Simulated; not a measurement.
in.yaml

```yaml
crystal:
  periodic: [false, false, false]
  atoms:
    - {symbol: Ge, position_ang: [0.000000, -0.056595, 1.214134]}
    - {symbol: As, position_ang: [0.000000, 0.056163, -1.206338]}
    - {symbol: H, position_ang: [-1.244560, 0.682142, 1.773873]}
    - {symbol: H, position_ang: [1.244554, 0.682153, 1.773873]}
    - {symbol: H, position_ang: [0.000006, -1.460284, -1.378912]}
basis:
  gaussian: {orbitals: cc-pVDZ}
magnetization: {spin_polarized: false, initial_magnetization: 4}
correlation: {method: bccd_t, electrons: outside_noble_gas}
accuracy: high
output: {forces: true}
```

```sh
$ dft run in.yaml --threads 1 --pin off --events-out ev --progress --plain --max-ram 2393MiB
```

Output:

```
1480 factors; integrals over basis functions are off by at most 4.5e-9 eV
mean field evaluation 1: about -117307.3018 eV, gradient 1.0e1 eV
mean field evaluation 2: about -117307.3178 eV, gradient 1.0e1 eV
mean field evaluation 4: about -117308.5596 eV, gradient 1.7e0 eV
mean field evaluation 8: about -117308.6636 eV, gradient 2.3e-1 eV
mean field evaluation 16: about -117308.6672 eV, gradient 2.4e-8 eV
mean field evaluation 32: about -117308.6672 eV, gradient 2.2e-8 eV
mean field evaluation 64: about -117308.1357 eV, gradient 2.7e-1 eV
mean field evaluation 96: about -117308.1659 eV, gradient 2.5e-1 eV
mean field evaluation 128: about -117308.1020 eV, gradient 9.1e-1 eV
mean field -117308.66719202 eV, -4311.0140046363 hartree, gradient 2.4e-8 eV, S^2 6.000000; 4 other end points of the search recorded, 0 dependent functions left out
mean field evaluation 160: about -117308.1532 eV, gradient 3.9e0 eV
28 core orbitals not correlated: weight in the atoms' cores, before any rotation towards them, 0.999 or more for the frozen orbitals, at most 0.000 for the correlated occupied ones
reference -117308.66719202 eV, -4311.0140046363 hartree; 8, 4 occupied and 33, 37 virtual orbitals, 1480 factors
second order -4.41159097 eV of doubles, -0.08563303 eV of singles
...
cycle  25  -5.56803789 eV  change    8.3e-9 eV  update   2.9e-8
cycle  26  -5.56803793 eV  change   -3.8e-8 eV  update   8.8e-8
cycle  27  -5.56803795 eV  change   -1.6e-8 eV  update   4.1e-8
cycle  28  -5.56803794 eV  change    1.6e-9 eV  update   2.0e-8
cycle  29  -5.56803794 eV  change    2.2e-9 eV  update   1.1e-8
cycle  30  -5.56803794 eV  change   -1.7e-9 eV  update   7.4e-9
cycle  31  -5.56803795 eV  change   -2.0e-9 eV  update   5.0e-9
cycle  32  -5.56803795 eV  change  -6.1e-10 eV  update   2.7e-9
cycle  33  -5.56803795 eV  change   6.0e-10 eV  update   1.2e-9
cycle  34  -5.56803795 eV  change   4.5e-10 eV  update  6.9e-10
perturbative correction -0.14787903 eV, -0.0054344541 hartree
the calculation of the forces begins
Total energy: -117314.38310900 eV, -4311.2240607107 hartree
Atom 0 at     0.000000    -0.056595     1.214134 Å, force    -0.000002     0.499270     6.402123 eV/Å
Atom 1 at     0.000000     0.056163    -1.206338 Å, force    -0.000000     0.055959    -6.162230 eV/Å
Atom 2 at    -1.244560     0.682142     1.773873 Å, force    -0.363543    -0.262907     0.001079 eV/Å
Atom 3 at     1.244554     0.682153     1.773873 Å, force     0.363545    -0.262904     0.001079 eV/Å
Atom 4 at     0.000006    -1.460284    -1.378912 Å, force     0.000000    -0.029418    -0.242052 eV/Å
Dipole moment:     0.000000    -0.026224    -0.375569 e Å
```

Forces (eV/Å):
```
Ge   0.000  0.499  6.402
As   0.000  0.056 -6.162
H   -0.364 -0.263  0.001
H    0.364 -0.263  0.001
H    0.000 -0.029 -0.242
```

Ran on 1 thread of Arm Neoverse V2, shared host: 51 s wall, 0.48 GiB peak host memory.
